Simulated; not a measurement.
Diatomic NO, multiplicity 2 (the spin of the measured ground state).

D_e counts from the fitted minimum to each atom's lowest state at the same level, without counterpoise.

Cores are frozen in the correlated methods.

Run with an electronic-structure code.

PBE/def2-TZVPP gives 720.1 kJ/mol for the bond energy D_e.

Task: Where do these levels fall relative to PBE: r2SCAN/def2-TZVPP, PBE0/def2-TZVPP, wB97M-V/def2-TZVPP, B2PLYP/def2-TZVPP.

Result: r2SCAN/def2-TZVPP -83.7; PBE0/def2-TZVPP -79.0; wB97M-V/def2-TZVPP -73.1; B2PLYP/def2-TZVPP -78.3 kJ/mol. 0 of 4 lie above PBE; the widest gap is to r2SCAN/def2-TZVPP.
